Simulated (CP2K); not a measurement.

Aim: the energy change on altering one bond length of SiH3SCl at MNDOD, from 2 runs. 

Program for the calculation: CP2K 2026.2.

4 further runs of the same task are left out: 2 that didn't finish, 2 set aside as unsound or not needed.

## (1) The molecule

SiH3SCl: 6 atoms, total charge 0, spin state singlet. SMILES: `S[SiH2]Cl`. The coordinates come from a PBE0-D4/def2-TZVP relaxation. This is one conformer, not always the lowest.

Bond lengths: S1–Si2 2.120 Å, Si2–Cl3 2.054 Å, S1–H4 1.344 Å, Si2–H5 1.479 Å, Si2–H6 1.478 Å. Angles: S1–Si2–Cl3 112.9°, S1–Si2–H5 111.2°, S1–Si2–H6 105.5°, Cl3–Si2–H5 106.5°, Cl3–Si2–H6 108.5°, Si2–S1–H4 94.3°, H5–Si2–H6 112.3°.

## (2) Energy and gradient at MNDOD

qs.inp reads:

```
&GLOBAL
   PROJECT qs
   RUN_TYPE ENERGY_FORCE
   PRINT_LEVEL MEDIUM
&END GLOBAL
&FORCE_EVAL
   METHOD QUICKSTEP
   &DFT
      CHARGE 0
      MULTIPLICITY 1
      &QS
         METHOD MNDOD
         EPS_DEFAULT 1.0E-10
         &SE
            &COULOMB
               CUTOFF [angstrom] 50
               RC_RANGE [angstrom] 0
            &END COULOMB
            &EXCHANGE
               CUTOFF [angstrom] 50
               RC_RANGE [angstrom] 0
            &END EXCHANGE
         &END SE
      &END QS
      &POISSON
         PERIODIC NONE
         POISSON_SOLVER ANALYTIC
      &END POISSON
      &SCF
         SCF_GUESS ATOMIC
         EPS_SCF 1.0E-07
         MAX_SCF 80
         &DIAGONALIZATION
            ALGORITHM STANDARD
         &END DIAGONALIZATION
         &MIXING
            METHOD DIRECT_P_MIXING
            ALPHA 0.4
         &END MIXING
      &END SCF
      &PRINT
         &MOMENTS
            PERIODIC F
            REFERENCE COM
            MAX_MOMENT 1
         &END MOMENTS
         &MO ON
            ENERGIES T
            OCCUPATION_NUMBERS T
            NDIGITS 6
            &EACH
               QS_SCF 0
            &END EACH
            ADD_LAST NUMERIC
         &END MO
         &HIRSHFELD OFF
         &END HIRSHFELD
      &END PRINT
   &END DFT
   &SUBSYS
      &CELL
         ABC [angstrom] 14.8 15.2 14.9
         PERIODIC NONE
      &END CELL
      &COORD
         SCALED T
         S    0.41761149   0.39398026   0.48440604
         Si   0.52915203   0.47688158   0.51312416
         Cl   0.49262500   0.60601974   0.53121141
         H    0.40427365   0.42731579   0.40189597
         H    0.59572635   0.47574342   0.43913758
         H    0.56751689   0.44345395   0.59810403
      &END COORD
   &END SUBSYS
   &PRINT
      &FORCES ON
      &END FORCES
   &END PRINT
&END FORCE_EVAL
```

Started as:

```bash
$ OMP_NUM_THREADS=1 cp2k.psmp -i qs.inp -o qs.out
```

Output:

```text
CP2K| version string:                                       CP2K version 2026.2
[...]
 GLOBAL| Method name                                                        CP2K
[...]
 GLOBAL| Run type                                                   ENERGY_FORCE
[...]
                             - Atoms:                                          6
[...]
                             - Spherical basis functions:                     30
[...]
 Number of electrons:                                                         20
[...]
     1 P_Mix/Diag. 0.40E+00    0.0     0.82206175       -18.5966801878 -1.86E+01
[...]
    18 DIIS/Diag.  0.45E-07    0.0     0.00000008       -21.4726819862 -7.67E-13
  *** SCF run converged in    18 steps ***
  Core-core repulsion energy [eV]:                            789.62072278065716
  Core Hamiltonian energy [eV]:                              -938.97522391735652
  Two-electron integral energy [eV]:                         -869.89378164078789
  Electronic energy [eV]:                                   -1373.92211473775046
  Total energy [eV]:                                         -584.30139195709330
  Atomic reference energy [eV]:                               582.12267096198832
  Heat of formation [kcal/mol]:                               -50.24250370068342
[...]
 SE_DIPOLE| Moment [Debye]          0.20268375      -0.03387465       1.05225205
 SE_DIPOLE| Derivative [a.u.]       0.00000000       0.00000000       0.00000000
 ENERGY| Total FORCE_EVAL ( QS ) energy [hartree]            -21.472681986231009
 FORCES| Atomic forces [hartree/bohr]
 FORCES|   Atom     x               y               z               |f|
 FORCES|      1  1.66300848E-02  1.58855609E-02 -1.57950356E-03   2.30522362E-02
 FORCES|      2  1.31123348E-02 -2.01482149E-02  8.46620833E-03   2.54864783E-02
 FORCES|      3 -1.77159622E-03  3.23618410E-03  1.14922996E-04   3.69115809E-03
 FORCES|      4 -8.67298138E-03 -5.42414349E-03 -4.08446385E-03   1.10147530E-02
 FORCES|      5 -1.38883371E-02 -1.49509285E-03  1.62955369E-02   2.14631249E-02
 FORCES|      6 -5.40950494E-03  7.94570631E-03 -1.92127008E-02   2.14831297E-02
 FORCES| Sum    -2.08166817E-16 -3.15719673E-16  2.08166817E-16
 FORCES| Total atomic force                                       4.31677842E-16
[...]
```

Run time: 0.22 s. Hardware: 1 thread of Arm Neoverse V2, shared host.

## (3) The distorted shape at the same level

run.inp reads:

```
&GLOBAL
   PROJECT_NAME run
   RUN_TYPE ENERGY_FORCE
   PRINT_LEVEL MEDIUM
&END GLOBAL

&FORCE_EVAL
   METHOD Quickstep
   &DFT
      CHARGE 0
      MULTIPLICITY 1
      &QS
         METHOD MNDOD
         EPS_DEFAULT 1.0E-10
         &SE
            &COULOMB
               CUTOFF [angstrom] 50
               RC_RANGE [angstrom] 0
            &END COULOMB
            &EXCHANGE
               CUTOFF [angstrom] 50
               RC_RANGE [angstrom] 0
            &END EXCHANGE
         &END SE
      &END QS
      # no periodic images
      &POISSON
         PERIODIC NONE
         POISSON_SOLVER ANALYTIC
      &END POISSON
      &SCF
         SCF_GUESS ATOMIC
         EPS_SCF 1.0E-07
         MAX_SCF 80
         &DIAGONALIZATION
            ALGORITHM STANDARD
         &END DIAGONALIZATION
         &MIXING
            METHOD DIRECT_P_MIXING
            ALPHA 0.4
         &END MIXING
      &END SCF
      # extra output
      &PRINT
         &MOMENTS
            PERIODIC F
            REFERENCE COM
            MAX_MOMENT 1
         &END MOMENTS
         &MO ON
            ENERGIES T
            OCCUPATION_NUMBERS T
            NDIGITS 6
            &EACH
               QS_SCF 0
            &END EACH
            ADD_LAST NUMERIC
         &END MO
         &HIRSHFELD OFF
         &END HIRSHFELD
      &END PRINT
   &END DFT
   # structure
   &SUBSYS
      &CELL
         ABC [angstrom] 14.8 15.4 14.9
         PERIODIC NONE
      &END CELL
      &COORD
         SCALED T
         S    0.41761149   0.38898458   0.48440604
         Si   0.52915203   0.47080925   0.51312416
         Cl   0.48897257   0.61101542   0.53302000
         H    0.40427365   0.42188718   0.40189597
         H    0.59572635   0.46968588   0.43913758
         H    0.56751689   0.43781575   0.59810403
      &END COORD
   &END SUBSYS
   &PRINT
      &FORCES ON
      &END FORCES
   &END PRINT
&END FORCE_EVAL
```

Started as:

```bash
$ OMP_NUM_THREADS=1 cp2k.psmp -i run.inp > run.out 2>&1
```

Output:

```text
CP2K| version string:                                       CP2K version 2026.2
[...]
 GLOBAL| Method name                                                        CP2K
[...]
 GLOBAL| Run type                                                   ENERGY_FORCE
[...]
                             - Atoms:                                          6
[...]
                             - Spherical basis functions:                     30
[...]
 Number of electrons:                                                         20
[...]
     1 P_Mix/Diag. 0.40E+00    0.0     0.82310278       -18.6944301769 -1.87E+01
[...]
    18 DIIS/Diag.  0.12E-06    0.0     0.00000008       -21.4600906074 -1.71E-13
  *** SCF run converged in    18 steps ***
  Core-core repulsion energy [eV]:                            763.56274133448392
  Core Hamiltonian energy [eV]:                              -940.11268657292487
  Two-electron integral energy [eV]:                         -814.81763575389834
  Electronic energy [eV]:                                   -1347.52150444987410
  Total energy [eV]:                                         -583.95876311539007
  Atomic reference energy [eV]:                               582.12267096198832
  Heat of formation [kcal/mol]:                               -42.34129428198776
[...]
 SE_DIPOLE| Moment [Debye]         -0.03658032       1.36425552       1.28986450
 SE_DIPOLE| Derivative [a.u.]       0.00000000       0.00000000       0.00000000
 ENERGY| Total FORCE_EVAL ( QS ) energy [hartree]            -21.460090607434953
 FORCES| Atomic forces [hartree/bohr]
 FORCES|   Atom     x               y               z               |f|
 FORCES|      1  1.87904701E-02  2.09011433E-02 -6.20747508E-04   2.81127175E-02
 FORCES|      2 -1.50191359E-03  2.59888796E-02  1.49087096E-02   2.99991204E-02
 FORCES|      3  1.48264842E-02 -5.61781778E-02 -8.13119074E-03   5.86679517E-02
 FORCES|      4 -8.78257570E-03 -5.59285758E-03 -4.19444843E-03   1.12252879E-02
 FORCES|      5 -1.63048070E-02  2.67174421E-03  1.79358240E-02   2.43860356E-02
 FORCES|      6 -7.02765794E-03  1.22092683E-02 -1.98981469E-02   2.43801243E-02
 FORCES| Sum     1.11022302E-16  7.11236625E-17 -1.38777878E-17
 FORCES| Total atomic force                                       1.32578731E-16
[...]
```

Wall time 0.24 s (1 thread of Arm Neoverse V2, shared host).

## (4) Results

At MNDOD:

| quantity | value |
| --- | --- |
| first shape: total energy | -21.47268 Eh |
| first shape: dipole moment | 1.07 D |
| first shape: HOMO energy | -10.41 eV |
| first shape: heat of formation at this unrelaxed shape | -50.2 kcal/mol |
| first shape: largest force on an atom | 1.311 eV/Å |
| distorted shape: total energy | -21.46009 Eh |
| distorted shape: dipole moment | 1.88 D |
| distorted shape: HOMO energy | -10.64 eV |
| distorted shape: heat of formation at this unrelaxed shape | -42.3 kcal/mol |
| distorted shape: largest force on an atom | 3.017 eV/Å |
| energy change with the Si2–Cl3 bond stretched from 2.054 to 2.259 Å | 0.343 eV |

**Reading.** With the Si2–Cl3 bond stretched from 2.054 to 2.259 Å the energy rises by 0.34 eV (7.9 kcal/mol). The first shape isn't relaxed at this level, so the change isn't measured from a minimum. The largest force (first shape) is 1.31 eV/Å: the shape isn't a stationary point for this species at this level.
